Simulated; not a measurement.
**C5H10O (cyclopentanol) at PBE/6-31G(d) (spherical functions)**

What is the energy change on altering one bond length of C5H10O (cyclopentanol) at PBE/6-31G* (spherical functions)? 

The calculation is run with an electronic-structure code.

56 further runs of the same task are left out: 56 set aside as unsound or not needed. Runs told in other sessions of the task aren't counted.

### Step 1. The system as given

C5H10O: 16 atoms, total charge 0, spin state singlet. SMILES: `OC1CCCC1`. The shape is that of a PBE0-D4/def2-TZVP optimisation. This is one conformer, not always the lowest.

Bond lengths: O1–C2 1.419 Å, C2–C3 1.539 Å, C3–C4 1.544 Å, C4–C5 1.532 Å, C2–C6 1.526 Å, C5–C6 1.525 Å, O1–H7 0.961 Å, C2–H8 1.091 Å, C3–H9 1.092 Å, C3–H10 1.092 Å, C4–H11 1.092 Å, C4–H12 1.093 Å, C5–H13 1.097 Å, C5–H14 1.091 Å, C6–H15 1.096 Å, C6–H16 1.091 Å. Some angles: O1–C2–C3 112.4°, O1–C2–C6 111.9°, C3–C2–C6 104.0°, C2–C3–C4 106.5°, C3–C4–C5 105.4°, C4–C5–C6 103.2°, C2–C6–C5 103.3°, O1–C2–H8 104.4°, C3–C2–H8 112.1°, C6–C2–H8 112.3°.

### Step 2. The energy at PBE/6-31G(d) (spherical functions)

molecule.yaml reads:

```yaml
crystal:
  periodic: [false, false, false]
  atoms:
    - {symbol: O, position_ang: [0.395280, 2.037580, 0.510240]}
    - {symbol: C, position_ang: [0.339420, 0.684520, 0.932600]}
    - {symbol: C, position_ang: [1.267900, -0.226220, 0.110430]}
    - {symbol: C, position_ang: [0.367510, -0.975980, -0.894860]}
    - {symbol: C, position_ang: [-1.024560, -0.356480, -0.734960]}
    - {symbol: C, position_ang: [-1.046780, 0.080720, 0.725460]}
    - {symbol: H, position_ang: [0.157330, 2.074940, -0.420280]}
    - {symbol: H, position_ang: [0.623740, 0.716690, 1.985710]}
    - {symbol: H, position_ang: [2.030600, 0.385540, -0.375750]}
    - {symbol: H, position_ang: [1.796190, -0.926660, 0.761020]}
    - {symbol: H, position_ang: [0.737580, -0.915300, -1.920000]}
    - {symbol: H, position_ang: [0.324400, -2.038130, -0.639810]}
    - {symbol: H, position_ang: [-1.139870, 0.513970, -1.392260]}
    - {symbol: H, position_ang: [-1.830240, -1.045770, -0.993960]}
    - {symbol: H, position_ang: [-1.160320, -0.798390, 1.369600]}
    - {symbol: H, position_ang: [-1.838180, 0.788950, 0.976830]}
basis:
  gaussian:
    orbitals: 6-31G_st_-spherical.json
output: {orbitals: {seedname: orbitals}}
hamiltonian:
  xc: {name: PBE}
accuracy: high
```

The basis set 6-31G* is read from a file made from the Basis Set Exchange's data (not shown).

Started as:

```console
$ dft run molecule.yaml --threads 1 --pin off --max-ram 3480MiB --events-out events.jsonl --progress --plain --runs-dir runs
```

What it wrote:

```text
Warning: RAYON_NUM_THREADS=1 ignored (pool sized by the plan → 1); use --threads N
Functional definition: PBE
  name "PBE"
  parameter kappa = 0.804
  parameter beta = 0.06672455060314922
  exchange = pbe_x(kappa = kappa, mu = beta*pi^2/3)
  correlation = pbe_c(beta = beta)
2701 factors; integrals over basis functions are off by at most 3.6e-9 eV
mean field evaluation 1: about -7373.1266 eV, gradient 7.1e1 eV
mean field evaluation 2: about -7356.6747 eV, gradient 1.1e2 eV
mean field evaluation 4: about -7385.1501 eV, gradient 3.5e0 eV
mean field evaluation 8: about -7385.1551 eV, gradient 3.6e-1 eV
mean field evaluation 16: about -7385.1554 eV, gradient 3.7e-5 eV
mean field -7385.15539916 eV, -271.3994550811 hartree, gradient 8.0e-8 eV, S^2 0.000000; 0 other end points of the search recorded, 0 dependent functions left out
reference -7385.15540173 eV, -271.3994551756 hartree; 24, 24 occupied and 80, 80 virtual orbitals, 2701 factors
Total energy: -7385.15540173 eV, -271.3994551756 hartree
```

Run time: 9.3 s. Hardware: 1 thread of Intel Xeon Platinum 8488C (Sapphire Rapids), shared host; peak memory 0.37 GiB.

### Step 3. The distorted shape at the same level

run.yaml reads:

```yaml
crystal:
  periodic: [false, false, false]
  atoms:
    - {symbol: O, position_ang: [0.514259, 2.018899, 0.975517]}
    - {symbol: C, position_ang: [0.458399, 0.665839, 1.397877]}
    - {symbol: C, position_ang: [1.386879, -0.244901, 0.575707]}
    - {symbol: C, position_ang: [0.486489, -0.994661, -0.429583]}
    - {symbol: C, position_ang: [-0.905581, -0.375161, -0.269683]}
    - {symbol: C, position_ang: [-0.927801, 0.062039, 1.190737]}
    - {symbol: H, position_ang: [0.157330, 2.074940, -0.420280]}
    - {symbol: H, position_ang: [0.742719, 0.698009, 2.450987]}
    - {symbol: H, position_ang: [2.149579, 0.366859, 0.089527]}
    - {symbol: H, position_ang: [1.915169, -0.945341, 1.226297]}
    - {symbol: H, position_ang: [0.856559, -0.933981, -1.454723]}
    - {symbol: H, position_ang: [0.443379, -2.056811, -0.174533]}
    - {symbol: H, position_ang: [-1.020891, 0.495289, -0.926983]}
    - {symbol: H, position_ang: [-1.711261, -1.064451, -0.528683]}
    - {symbol: H, position_ang: [-1.041341, -0.817071, 1.834877]}
    - {symbol: H, position_ang: [-1.719201, 0.770269, 1.442107]}
basis:
  gaussian:
    orbitals: 6-31G_st_-spherical.json
hamiltonian:
  xc: {name: PBE}
accuracy: high
output: {orbitals: {seedname: orbitals}}
```

The basis set 6-31G* is read from a file made from the Basis Set Exchange's data (not shown).

Started as:

```console
$ dft run run.yaml --threads 1 --pin off --max-ram 3480MiB --events-out events.jsonl --progress --plain --runs-dir runs
```

What it wrote:

```text
Warning: RAYON_NUM_THREADS=1 ignored (pool sized by the plan → 1); use --threads N
Functional definition: PBE
  name "PBE"
  parameter kappa = 0.804
  parameter beta = 0.06672455060314922
  exchange = pbe_x(kappa = kappa, mu = beta*pi^2/3)
  correlation = pbe_c(beta = beta)
2709 factors; integrals over basis functions are off by at most 3.2e-9 eV
mean field evaluation 1: about -7369.7737 eV, gradient 7.3e1 eV
mean field evaluation 2: about -7338.7567 eV, gradient 1.3e2 eV
mean field evaluation 4: about -7382.9831 eV, gradient 1.2e1 eV
mean field evaluation 8: about -7383.2531 eV, gradient 2.9e-1 eV
mean field evaluation 16: about -7383.2534 eV, gradient 3.3e-5 eV
mean field -7383.25335741 eV, -271.3295563360 hartree, gradient 2.2e-8 eV, S^2 0.000000; 0 other end points of the search recorded, 0 dependent functions left out
reference -7383.25336002 eV, -271.3295564317 hartree; 24, 24 occupied and 80, 80 virtual orbitals, 2709 factors
Total energy: -7383.25336002 eV, -271.3295564317 hartree
```

It took 11 s on 1 thread of Intel Xeon Platinum 8488C (Sapphire Rapids), shared host; peak memory 0.36 GiB.

### Step 4. Outcome

Level: PBE/6-31G* (spherical functions).

| quantity | value |
| --- | --- |
| first shape: total energy | -271.39946 Eh |
| first shape: HOMO energy | -5.48 eV |
| first shape: LUMO energy | 1.14 eV |
| first shape: HOMO–LUMO gap | 6.62 eV |
| distorted shape: total energy | -271.32956 Eh |
| distorted shape: HOMO energy | -5.26 eV |
| distorted shape: LUMO energy | -2.20 eV |
| distorted shape: HOMO–LUMO gap | 3.07 eV |
| energy change with the O1–H7 bond stretched from 0.961 to 1.442 Å | 1.902 eV |

**Reading.** One bond (distorted shape) is far stretched, which a spin-restricted single reference describes badly; a broken-symmetry solution may lie lower. With the O1–H7 bond stretched from 0.961 to 1.442 Å the energy rises by 1.90 eV (44 kcal/mol). The first shape isn't relaxed at this level, so the change isn't measured from a minimum. A restricted reference can't describe the breaking bond well at this length.
